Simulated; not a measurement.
Two structures, one formula

Two relaxed structures of C$_{2}$H$_{2}$OS, closed shell (PBE0-D4/def2-TZVP; forces vanish, vibrations not checked).

A:

O1  (-0.553, -2.194, 0.166)
C2  (-0.051, -1.158, 0.093)
C3  (0.503, 0.030, -0.005)
S4  (-0.423, 1.264, -0.840)
H5  (1.509, 0.190, 0.359)
H6  (-0.984, 1.868, 0.227)
(Å)

B:

```xyz
6
angstrom
O -0.4190 -2.1851 0.4217
C -0.0798 -0.9509 0.1280
C 0.8343 -0.0606 0.1004
S -0.8449 0.5165 -0.5440
H 1.8116 0.3559 0.2358
H -1.3496 -2.3174 0.2101
```

Computed with an electronic-structure code (basis: def2-TZVPP); correlated methods freeze the cores. B3LYP uses VWN-RPA correlation.

Question: Which structure is lower at CCSD(T), and by how much? (Judge from chemistry; the value comes from the calculation.)

Answer: The calculation gives: A, by 41.19 kcal/mol (electronic energy, against the other). By their contacts, A is C₂H₂OS (O=C=CS) and B is C₂H₂OS (OC1=CS1).

All methods give the same order:

```tsv
method	E(B) − E(A) (kcal/mol)
PBE-D4	40.29
r2SCAN-D4	42.48
PBE0-D4	40.06
B3LYP-D4	43.38
wB97M-V	41.15
HF	48.52
MP2	40.26
CCSD	42.05
CCSD(T)	41.19
```

T1 diagnostic: at most 0.016.

For scale, one of the runs: CCSD(T)/def2-TZVPP, 163 basis functions, launched by `dft run in.yaml --threads 2 --pin off --events-out ev --progress --plain --max-ram 4352MiB`. Hardware: 2 CPU threads of an Intel Xeon 6975P-C, shared host. Wall time 10 s; peak host memory 1.3 GiB.
